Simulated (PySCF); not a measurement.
Donors bound to In(Cl)3. All species are isolated molecules in the gas phase. One relaxed conformer stands for each flexible species; it need not be the lowest. Strings in code marks are SMILES.

The numbers are results of B3LYP-D3(BJ)/def2-TZVP // B3LYP-D3(BJ)/def2-SVP (PySCF), not measurements. All candidates: neutral, multiplicity 1. B3LYP has the VWN-RPA correlation part, as in Gaussian. Delta-SCF ions had no search for a lower state. 

```json
{
  "vertical ionisation energy (Delta-SCF)": "12.69 eV",
  "dipole_moment": "2.10 D",
  "HOMO–LUMO gap": "8.96 eV"
}
```

### Question
Identify which member has these values.
A. `O`
B. `CN(C)C`
C. `CC#N`
D. [In(Cl)3(N(CH3)3)]

### Answer
A, `O`. The others give [In(Cl)3(N(CH3)3)]: 10.29 eV, 6.12 D, 6.17 eV; `CC#N`: 12.20 eV, 4.01 D, 9.63 eV; `CN(C)C`: 8.29 eV, 0.42 D, 6.70 eV
